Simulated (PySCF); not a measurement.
Predicted microwave data (B3LYP/def2-SVPD in PySCF (dipole) on a GFN2-xTB geometry, gas phase) for one isomer of C5H8:

- Rotational constants: A = 10744, B = 4186, C = 4184 MHz
- Dipole components: |μa| = 0.00 D, |μb| = 0.00 D, |μc| = 0.00 D
- Inertial defect: -46.99 u·Å²
- κ: -1.00

Question: Which candidate fits, each taken in the one conformer that was computed?
A. `C#CC(C)C` (3-methylbut-1-yne)
B. `CC1=C[C@@H]1C`
C. `[CH:1]#[C:2][CH2:3][CH2:4][CH3:5]` with C2–C3–C4–C5 180° (1-pentyne)
D. spiropentane, `C1CC12CC2`

Answer: D. It is C1CC12CC2, a prolate symmetric top, point group D2d. The candidates at the same level (rigid rotor, commonest isotopes):

| SMILES | A (MHz) | B (MHz) | C (MHz) | μa (D) | μb (D) | μc (D) | Δ (u·Å²) | point group | rotor |
| --- | --- | --- | --- | --- | --- | --- | --- | --- | --- |
| C1CC12CC2 | 10744 | 4186 | 4184 | 0.00 | 0.00 | 0.00 | -46.99 | D2d | prolate symmetric top |
| C#CC(C)C | 8030 | 3911 | 2894 | 0.75 | 0.00 | 0.13 | -17.49 | Cs | asymmetric top |
| C#CCCC | 23390 | 2274 | 2156 | 0.86 | 0.10 | 0.00 | -9.44 | Cs | near-prolate asymmetric top |
| CC1=C[C@@H]1C | 9798 | 3755 | 3051 | 0.78 | 0.18 | 0.12 | -20.52 | C1 | asymmetric top |

`CC1=C[C@@H]1C` has C 27 % too low; `C#CCCC` has A 118 % too high; `C#CC(C)C` has C 31 % too low. No structure here is proved a minimum.

Timing: 4 timed runs behind this (TDDFT B3LYP/def2-SVPD; inputs of 13 atoms) needed 12 to 24 s of wall time each, on one thread (processor not recorded).
